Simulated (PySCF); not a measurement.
# NH (imidogen): USVWN5/aug-cc-pVTZ

Aim: the vertical electron affinity of NH (imidogen) at USVWN5/aug-cc-pVTZ, from 2 runs. 

Program for the calculation: PySCF 2.14.0.

3 further runs of the same task are left out: 3 set aside as unsound or not needed. Runs told in other sessions of the task aren't counted.

### Step 1. The system as given

The species is NH (2 atoms), meant as a triplet with charge 0. SMILES: `[NH]`. Geometry: the measured bond length.

Bond lengths: N1–H2 1.036 Å.

### Step 2. A single-point energy at USVWN5/aug-cc-pVTZ

File run.py:

```python
from pyscf import gto, dft

mol = gto.M(
    atom=[
    ('N', (0.000000, 0.000000, 0.000000)),
    ('H', (0.000000, 0.000000, 1.036210)),
],
    spin=2,
    max_memory=1860,
    verbose=4,
    basis='aug-cc-pvtz',
)

mf = dft.UKS(mol)
mf.xc = 'svwn'
mf.grids.level = 5
mf.conv_tol = 1e-10
mf.kernel()
if not mf.converged:
    mf = mf.newton().run(mf.mo_coeff, mf.mo_occ)

etot = mf.e_tot
print('E(%s) = %.9f' % ('SVWN5', etot))
```

Started as:

```bash
$ OMP_NUM_THREADS=1 python run.py
```

Log:

```text
PySCF version 2.14.0

[INPUT] num. atoms = 2
[INPUT] num. electrons = 8
[INPUT] charge = 0
[INPUT] spin (= nelec alpha-beta = 2S) = 2
[INPUT] symmetry False subgroup None
[INPUT] Mole.unit = angstrom
[INPUT] Symbol           X                Y                Z      unit          X                Y                Z       unit  Magmom
[INPUT]  1 N      0.000000000000   0.000000000000   0.000000000000 AA    0.000000000000   0.000000000000   0.000000000000 Bohr   0.0
[INPUT]  2 H      0.000000000000   0.000000000000   1.036210000000 AA    0.000000000000   0.000000000000   1.958153107536 Bohr   0.0

nuclear repulsion = 3.57479707437682
number of shells = 22
number of NR pGTOs = 83
number of NR cGTOs = 69
basis = aug-cc-pvtz
ecp = {}

[... 36 lines left out ...]
WARN: HOMO -0.232012522482921 >= LUMO -0.232012522482944
[... 34 lines left out ...]
converged SCF energy = -54.7627302683379  <S^2> = 2.005263  2S+1 = 3.0035066
E(SVWN5) = -54.762730268
```

Wall time 3.3 s (1 thread of Arm Neoverse V1, shared host); peak memory 0.2 GiB.

### Step 3. The doublet anion

File input.py:

```python
from pyscf import gto, dft

molecule = gto.M(
    atom='''
N      0.000000     0.000000     0.000000
H      0.000000     0.000000     1.958153
''',
    unit='bohr',
    verbose=4,
    spin=1,
    basis='aug-cc-pvtz',
    max_memory=1860,
    charge=-1,
)

calc0 = dft.UKS(molecule)
calc0.xc = 'svwn'
calc0.conv_tol = 1e-10
calc0.grids.level = 5
calc0.kernel()
if not calc0.converged:
    calc0 = calc0.newton().run(calc0.mo_coeff, calc0.mo_occ)

energy = calc0.e_tot
print('E = %.10f Eh' % energy)
```

Started as:

```bash
$ OMP_NUM_THREADS=1 python input.py
```

Log:

```text
PySCF version 2.14.0

[INPUT] num. atoms = 2
[INPUT] num. electrons = 9
[INPUT] charge = -1
[INPUT] spin (= nelec alpha-beta = 2S) = 1
[INPUT] symmetry False subgroup None
[INPUT] Mole.unit = bohr
[INPUT] Symbol           X                Y                Z      unit          X                Y                Z       unit  Magmom
[INPUT]  1 N      0.000000000000   0.000000000000   0.000000000000 AA    0.000000000000   0.000000000000   0.000000000000 Bohr   0.0
[INPUT]  2 H      0.000000000000   0.000000000000   1.036209943095 AA    0.000000000000   0.000000000000   1.958153000000 Bohr   0.0

nuclear repulsion = 3.57479727069335
number of shells = 22
number of NR pGTOs = 83
number of NR cGTOs = 69
basis = aug-cc-pvtz
ecp = {}

[... 35 lines left out ...]
WARN: beta  nocc = 4  HOMO -0.232012527320671 >= LUMO -0.23201252732064
[... 46 lines left out ...]
converged SCF energy = -54.7915360002325  <S^2> = 0.75891217  2S+1 = 2.0088924
E = -54.7915360002 Eh
```

Wall time 3.9 s (1 thread of Arm Neoverse V1, shared host); peak memory 0.2 GiB.

### Step 4. Outcome

Level: USVWN5/aug-cc-pVTZ.

| quantity | value |
| --- | --- |
| triplet NH: total energy | -54.76273 Eh |
| triplet NH: dipole moment | 1.53 D |
| triplet NH: HOMO energy (highest over α and β) | -7.97 eV |
| triplet NH: LUMO energy (lowest over α and β) | -4.86 eV |
| triplet NH: ⟨S²⟩ | 2.005 |
| doublet anion: total energy | -54.79154 Eh |
| doublet anion: HOMO energy (highest over α and β) | 2.80 eV |
| doublet anion: LUMO energy (lowest over α and β) | 3.00 eV |
| doublet anion: ⟨S²⟩ | 0.759 |
| vertical electron affinity (to the doublet anion) | 0.784 eV |

What this shows: At fixed nuclei the extra electron is bound by 0.78 eV (18.1 kcal/mol). The HOMO (doublet anion) lies at positive energy, 2.80 eV, from the functional's self-interaction, a short basis or an electron that isn't bound; only total energies against the neutral tell.
